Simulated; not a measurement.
# Cerium, fcc under PBE: how the plane-wave cutoff moves the result, part 2 of 2

How high must the plane-wave cutoff be for energy and pressure to settle? The geometry was relaxed under PBE beforehand and stays fixed; 9 values are run, from 150 to 800 eV. Wanted are the values from which on the energy stays within 10 and 1 meV/atom, and the pressure within 0.5 GPa, of the last run. Within the series other settings stay, but some runs also write fields, which adds to their time. Spin polarisation is left out.

DFT PBE, plane waves with PAW, scalar-relativistic. Earlier steps stand in the parts before.

### Step 7. With a cutoff of 350 eV

The run at 350 eV.

File input.yaml:

```yaml
crystal:
  lattice:
    - [0.0, 2.3774557595, 2.3774557595]
    - [2.3774557595, 0.0, 2.3774557595]
    - [2.3774557595, 2.3774557595, 0.0]
  atoms:
    - { symbol: Ce, position: [0.0, 0.0, 0.0] }
hamiltonian:
  xc: pbe
  pseudopotentials:
    kind: paw
    paw:
      Ce: "pseudopotentials/Ce.paw"
basis:
  ecutwfc: 350
  fft_grid_basis: typed
kpoints:
  mp_grid: { grid: [11, 11, 11], shift: [0, 0, 0] }
magnetization:
  spin_polarized: false
scf:
  occupations: { method: fermi_dirac, width: 0.1 }
  lower_state_search: "off"
output:
  stress: true
```

The run is started by

```
$ dft run input.yaml --threads 1 --pin off --max-ram 3584MiB --backend cpu --events-out ev --progress --plain --runs-dir out
```

Output (excerpt; [...] marks lines left out):

```text
Warning: basis.ecutwfc = 350 eV is below the records' recommended 420 eV, and the density's cutoff is lower with it unless basis.ecutrho_ratio is high enough to keep the records' density cutoff: compare with a run at a higher cutoff
band count auto-derived: 16 (N_el = 12.0; filled up to band 6; 10 by the electrons, moments and atoms)
[...]
Pseudopotentials: kind: paw
Pseudopotential: Ce, paw, valence charge 12, recommended cutoff 420 eV (normal), <dir>
Functional definition: PBE
[...]
Crystal: 1 atoms, lattice volume = 26.876 Å³
Basis set: ecut = 350 eV, 411 PW (Γ)
Bands: 16, of which v1, the nominal top of the filled ones, is band 6 counted from 1 (5 counted from 0)
Symmetry: 48 space group operations
Space group: Fm-3m (ITA 225), of the structure as read, at distance tolerance 3.0e-5 Å
k-points: 56 of 1331
[...]
SCF iter   1: F=—  HF=-6575.632417 eV  |F-HF|=—  |Δ(HF+E_count)|=         —  Δρ=8.40e-3  dr2=1.06e-2  ethr=1.77e-3  ⟨swp⟩=5.7  Hψ=4710  notcnv=0
[...]
SCF iter   6: F=-6575.637791 eV  HF=-6575.637791 eV  |F-HF|=1.59e-8  |Δ(HF+E_count)|=   1.97e-8  Δρ=9.91e-6  dr2=2.03e-8  ethr=8.00e-10  ⟨swp⟩=4.1  Hψ=2280  notcnv=0
[...]
SCF converged after 6 iterations
Free energy (F): -6575.637791 eV
[...]
E sigma→0 (E₀):  -6575.589647 eV
Entropy (-TS):   -0.096288 eV (-96.288 meV/atom)
Fermi energy:    16.095834 eV
[...]
--- Stress (GPa, compression-positive) ---
       -0.006649       0.000000       0.000000
        0.000000      -0.006649       0.000000
        0.000000      -0.000000      -0.006649
  P = ⅓ Tr σ = -0.0066 GPa (-0.066 kbar)
```

Run time: 1.9 s. Hardware: 1 thread of Intel Xeon Platinum 8259CL at 2.50GHz (Skylake/Cascade Lake), shared host; peak memory 0.47 GiB.

### Step 8. With a cutoff of 420 eV

The run at 420 eV.

input.yaml: that of step 7 with these lines changed.

```diff
@@ -14,3 +14,3 @@
 basis:
-  ecutwfc: 350
+  ecutwfc: 420
   fft_grid_basis: typed
@@ -25 +25,5 @@
   stress: true
+  write_density: true
+  write_potential: true
+  elf: true
+  volumetric_format: npy
```

The run is started by

```
$ dft run input.yaml --threads 1 --pin off --max-ram 3584MiB --backend cpu --events-out ev --progress --plain --runs-dir out
```

Output (excerpt; [...] marks lines left out):

```text
band count auto-derived: 16 (N_el = 12.0; filled up to band 6; 10 by the electrons, moments and atoms)
[...]
[... 3 set-up lines as earlier in the session ...]
[...]
Crystal: 1 atoms, lattice volume = 26.876 Å³
Basis set: ecut = 420 eV, 531 PW (Γ)
Bands: 16, of which v1, the nominal top of the filled ones, is band 6 counted from 1 (5 counted from 0)
[... 2 set-up lines as earlier in the session ...]
k-points: 56 of 1331
[...]
SCF iter   1: F=—  HF=-6575.633420 eV  |F-HF|=—  |Δ(HF+E_count)|=         —  Δρ=8.36e-3  dr2=1.05e-2  ethr=1.77e-3  ⟨swp⟩=5.6  Hψ=4923  notcnv=0
[...]
SCF iter   6: F=-6575.638792 eV  HF=-6575.638792 eV  |F-HF|=2.68e-8  |Δ(HF+E_count)|=  2.09e-10  Δρ=1.14e-5  dr2=3.12e-8  ethr=8.33e-10  ⟨swp⟩=9.0  Hψ=5313  notcnv=0
[...]
SCF converged after 6 iterations
Free energy (F): -6575.638792 eV
[...]
E sigma→0 (E₀):  -6575.590627 eV
Entropy (-TS):   -0.096330 eV (-96.330 meV/atom)
Fermi energy:    16.095410 eV
[...]
--- Stress (GPa, compression-positive) ---
       -0.020149      -0.000000      -0.000000
        0.000000      -0.020149      -0.000000
       -0.000000       0.000000      -0.020149
  P = ⅓ Tr σ = -0.0201 GPa (-0.201 kbar)
--- Band table (eV; the first three rows and the last of 56) ---
  k-point 0: bands = ["-18.6139", "0.1350", "0.1350", "0.1350", "13.1906", "15.9390", "16.5133", "16.5133", "16.5133", "17.2510", "17.2510", "17.2510", "17.8109", "17.8109", "17.8109", "21.1654"]
[...]
```

It took 2.8 s on 1 thread of Intel Xeon Platinum 8259CL at 2.50GHz (Skylake/Cascade Lake), shared host; peak memory 0.49 GiB.

### Step 9. With a cutoff of 500 eV

The run at 500 eV.

input.yaml: that of step 8 with these lines changed.

```diff
@@ -14,3 +14,3 @@
 basis:
-  ecutwfc: 420
+  ecutwfc: 500
   fft_grid_basis: typed
@@ -25,5 +25 @@
   stress: true
-  write_density: true
-  write_potential: true
-  elf: true
-  volumetric_format: npy
```

The run is started by

```
$ dft run input.yaml --threads 1 --pin off --max-ram 3584MiB --backend cpu --events-out ev --progress --plain --runs-dir out
```

Output (excerpt; [...] marks lines left out):

```text
band count auto-derived: 16 (N_el = 12.0; filled up to band 6; 10 by the electrons, moments and atoms)
[...]
[... 3 set-up lines as earlier in the session ...]
[...]
Crystal: 1 atoms, lattice volume = 26.876 Å³
Basis set: ecut = 500 eV, 701 PW (Γ)
Bands: 16, of which v1, the nominal top of the filled ones, is band 6 counted from 1 (5 counted from 0)
[... 2 set-up lines as earlier in the session ...]
k-points: 56 of 1331
[...]
SCF iter   1: F=—  HF=-6575.633608 eV  |F-HF|=—  |Δ(HF+E_count)|=         —  Δρ=8.36e-3  dr2=1.05e-2  ethr=1.77e-3  ⟨swp⟩=5.5  Hψ=5096  notcnv=0
[...]
SCF iter   6: F=-6575.639006 eV  HF=-6575.639006 eV  |F-HF|=2.73e-12  |Δ(HF+E_count)|=   3.79e-9  Δρ=2.21e-6  dr2=6.91e-10  ethr=8.33e-10  ⟨swp⟩=4.4  Hψ=2330  notcnv=0
[...]
SCF converged after 6 iterations
Free energy (F): -6575.639006 eV
[...]
E sigma→0 (E₀):  -6575.590829 eV
Entropy (-TS):   -0.096353 eV (-96.353 meV/atom)
Fermi energy:    16.095233 eV
[...]
--- Stress (GPa, compression-positive) ---
       -0.020084       0.000000       0.000000
       -0.000000      -0.020084       0.000000
        0.000000      -0.000000      -0.020084
  P = ⅓ Tr σ = -0.0201 GPa (-0.201 kbar)
```

Run time: 1.7 s. Hardware: 1 thread of Intel Xeon Platinum 8259CL at 2.50GHz (Skylake/Cascade Lake), shared host; peak memory 0.49 GiB.

### Step 10. With a cutoff of 600 eV

The run at 600 eV.

input.yaml: that of step 9 with these lines changed.

```diff
@@ -14,3 +14,3 @@
 basis:
-  ecutwfc: 500
+  ecutwfc: 600
   fft_grid_basis: typed
@@ -25 +25,5 @@
   stress: true
+  write_density: true
+  write_potential: true
+  elf: true
+  volumetric_format: npy
```

The run is started by

```
$ dft run input.yaml --threads 1 --pin off --max-ram 3584MiB --backend cpu --events-out ev --progress --plain --runs-dir out
```

Output (excerpt; [...] marks lines left out):

```text
band count auto-derived: 16 (N_el = 12.0; filled up to band 6; 10 by the electrons, moments and atoms)
[...]
[... 3 set-up lines as earlier in the session ...]
[...]
Crystal: 1 atoms, lattice volume = 26.876 Å³
Basis set: ecut = 600 eV, 893 PW (Γ)
Bands: 16, of which v1, the nominal top of the filled ones, is band 6 counted from 1 (5 counted from 0)
[... 2 set-up lines as earlier in the session ...]
k-points: 56 of 1331
[...]
SCF iter   1: F=—  HF=-6575.633658 eV  |F-HF|=—  |Δ(HF+E_count)|=         —  Δρ=8.37e-3  dr2=1.05e-2  ethr=1.77e-3  ⟨swp⟩=5.6  Hψ=5007  notcnv=0
[...]
SCF iter   6: F=-6575.639067 eV  HF=-6575.639067 eV  |F-HF|=1.23e-9  |Δ(HF+E_count)|=   4.73e-9  Δρ=4.11e-6  dr2=2.87e-9  ethr=5.83e-10  ⟨swp⟩=5.3  Hψ=4335  notcnv=0
[...]
SCF converged after 6 iterations
Free energy (F): -6575.639067 eV
[...]
E sigma→0 (E₀):  -6575.590891 eV
Entropy (-TS):   -0.096353 eV (-96.353 meV/atom)
Fermi energy:    16.095252 eV
[...]
--- Stress (GPa, compression-positive) ---
       -0.019884       0.000000       0.000000
        0.000000      -0.019884      -0.000000
        0.000000      -0.000000      -0.019884
  P = ⅓ Tr σ = -0.0199 GPa (-0.199 kbar)
--- Band table (eV; the first three rows and the last of 56) ---
  k-point 0: bands = ["-18.6136", "0.1352", "0.1352", "0.1352", "13.1906", "15.9388", "16.5131", "16.5131", "16.5131", "17.2506", "17.2506", "17.2506", "17.8109", "17.8109", "17.8109", "21.1653"]
[...]
```

Run time: 2.6 s. Hardware: 1 thread of Intel Xeon Platinum 8259CL at 2.50GHz (Skylake/Cascade Lake), shared host; peak memory 0.51 GiB.

### Step 11. With a cutoff of 800 eV

The run at 800 eV.

input.yaml: that of step 10 with these lines changed.

```diff
@@ -14,3 +14,3 @@
 basis:
-  ecutwfc: 600
+  ecutwfc: 800
   fft_grid_basis: typed
```

The run is started by

```
$ dft run input.yaml --threads 1 --pin off --max-ram 3584MiB --backend cpu --events-out ev --progress --plain --runs-dir out
```

Output (excerpt; [...] marks lines left out):

```text
band count auto-derived: 16 (N_el = 12.0; filled up to band 6; 10 by the electrons, moments and atoms)
[...]
[... 3 set-up lines as earlier in the session ...]
[...]
Crystal: 1 atoms, lattice volume = 26.876 Å³
Basis set: ecut = 800 eV, 1411 PW (Γ)
Bands: 16, of which v1, the nominal top of the filled ones, is band 6 counted from 1 (5 counted from 0)
[... 2 set-up lines as earlier in the session ...]
k-points: 56 of 1331
[...]
SCF iter   1: F=—  HF=-6575.633665 eV  |F-HF|=—  |Δ(HF+E_count)|=         —  Δρ=8.36e-3  dr2=1.05e-2  ethr=1.77e-3  ⟨swp⟩=5.5  Hψ=4983  notcnv=0
[...]
SCF iter   6: F=-6575.639087 eV  HF=-6575.639087 eV  |F-HF|=8.31e-10  |Δ(HF+E_count)|=   1.28e-9  Δρ=3.72e-6  dr2=2.26e-9  ethr=6.91e-10  ⟨swp⟩=5.4  Hψ=4350  notcnv=0
[...]
SCF converged after 6 iterations
Free energy (F): -6575.639087 eV
[...]
E sigma→0 (E₀):  -6575.590911 eV
Entropy (-TS):   -0.096353 eV (-96.353 meV/atom)
Fermi energy:    16.095257 eV
[...]
--- Stress (GPa, compression-positive) ---
       -0.019654      -0.000000       0.000000
       -0.000000      -0.019654      -0.000000
        0.000000      -0.000000      -0.019654
  P = ⅓ Tr σ = -0.0197 GPa (-0.197 kbar)
--- Band table (eV; the first three rows and the last of 56) ---
  k-point 0: bands = ["-18.6136", "0.1352", "0.1352", "0.1352", "13.1906", "15.9388", "16.5131", "16.5131", "16.5131", "17.2507", "17.2507", "17.2507", "17.8109", "17.8109", "17.8109", "21.1653"]
[...]
```

Wall time 4 s (1 thread of Intel Xeon Platinum 8259CL at 2.50GHz (Skylake/Cascade Lake), shared host); peak memory 0.54 GiB.

### Step 12. All values side by side

Energies count from the run at 800 eV.

```csv
cutoff (eV),plane waves at Γ,E(σ → 0) (meV/atom),P (GPa),SCF cycles,CPU time
150,113,10460.81,21.63,11,1.4 s
200,169,1907.11,-4.31,8,1.4 s
250,259,258.37,-0.25,6,1.6 s
300,331,22.65,0.03,6,1.4 s
350,411,1.26,-0.01,6,1.9 s
420,531,0.28,-0.02,6,2.8 s
500,701,0.08,-0.02,6,1.7 s
600,893,0.02,-0.02,6,2.6 s
800,1411,0.00,-0.02,6,4 s
```

### Step 13. Outcome

What follows sums up all 2 parts.

```
                                                                      quantity                                 value
                                   E(σ → 0) stays within 10 meV/atom of 800 eV                        from 350 eV on
                                              E(σ → 0) stays within 1 meV/atom                        from 420 eV on
                                                 pressure stays within 0.5 GPa                        from 250 eV on
                                                            pressure at 800 eV                             -0.02 GPa
                                               CPU time, dearest over cheapest                                   2.9
run at the usual settings (mesh 15×15×15 against the series' 11×11×11, 420 eV)  +2.0 meV/atom from 800 eV, -0.07 GPa
```

What this shows: The far end, 150 eV, lies +10461 meV/atom and +21.6 GPa from the yardstick. The energy falls at each step up in cutoff, as the variational principle asks. 1 meV/atom is reached at 420 eV; energy differences often converge earlier, as errors cancel. The cell taken over is 22 % smaller than the measured one (34.37 Å³/atom, COD), which weighs on all values here. The f occupation was not searched in full, so a lower state may exist.
